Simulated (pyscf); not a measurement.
Thermochemistry of product channels of HO⁻ + H₂C=CH–CH₃ on the singlet surface, in kJ/mol, from ωB97M-D3(BJ)/def2-TZVPD energies (ideal gas, 1 atm, RRHO with modes under 100 cm⁻¹ raised to 100, one conformer, R ln 2 for chiral ones without a mode under 150 cm⁻¹). Optimised with ωB97X-D3(BJ)/def2-SVPD in PySCF.

```csv
products,ΔE,ΔH(298 K),ΔG(298 K),ΔG(900 K)
H₃C–CH⁻–CH₂–OH,[?],+16.1,+56.6,+138.8
H₂C⁻–CH(CH₃)–OH,-9.8,-4.8,+36.6,+119.0
```

Task: Fill in the missing entries.

Result: 
- H₃C–CH⁻–CH₂–OH, ΔE: +10.8

These are energies of the channels, which say nothing of barriers. H₃C–CH⁻–CH₂–OH lies 122.7 kJ/mol over its isomer H₃C–CH(CH₃)–O⁻ (electronic energy, ωB97M-D3(BJ)/def2-TZVPD). H₂C⁻–CH(CH₃)–OH lies 102.1 kJ/mol over its isomer H₃C–CH(CH₃)–O⁻ (electronic energy, ωB97M-D3(BJ)/def2-TZVPD).
